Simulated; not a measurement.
# Rock-salt MgSe

All values below come from LC-ωPBE (plane waves, PAW).

Settings: plane-wave cutoff 460 eV, 8×8×8 k mesh, Fermi–Dirac smearing 0.01 eV, scalar-relativistic PAW data made under PBE.

Cell (relaxed at this level):

```xyz
2
Lattice="0.0000 2.7122 2.7122 2.7122 0.0000 2.7122 2.7122 2.7122 0.0000" Properties=species:S:1:pos:R:3 pbc="T T T"
Mg     0.0000     0.0000     0.0000
Se     2.7122     2.7122     2.7122
```

```
Property                                                                      Value
-------------------------------------------  --------------------------------------
bulk modulus                                                               72.9 GPa
band gap                                     7.41 eV (on the SCF k mesh) (indirect)
smallest direct gap on the k points sampled                                 8.47 eV
width of the whole s-p valence band                                        16.02 eV
pressure derivative B′ of the bulk modulus                                      4.0
```

Spin–orbit coupling is not included.

The computed numbers hold no vibrational or temperature effects.
